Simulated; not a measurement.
Input:

Input:
```yaml
crystal:
  periodic: [false, false, false]
  atoms:
    - {symbol: C, position_ang: [-0.67246682, 0.01573693, -0.02266366]}
    - {symbol: C, position_ang: [0.61858668, -0.17101379, 0.20267637]}
    - {symbol: H, position_ang: [-1.14942520, 0.65547605, -0.76887108]}
    - {symbol: H, position_ang: [1.47270601, 0.27618510, -0.31120519]}
basis:
  gaussian:
    orbitals: def2-TZVP
hamiltonian:
  xc: b3lyp
  dispersion: d3bj
magnetization: {spin_polarized: true, initial_magnetization: 2}
phonons: {temperatures: {t_min: 298.15, t_max: 298.15, t_step: 100}}
```

Question: Predict the final energy.

Answer: -77.22882 Eh (B3LYP-D3(BJ)/def2-TZVP). This is the cis-bent triplet of acetylene (unrestricted, ⟨S²⟩ = 2.003), an excited state; the ground state is the linear singlet. The basis has 74 functions.
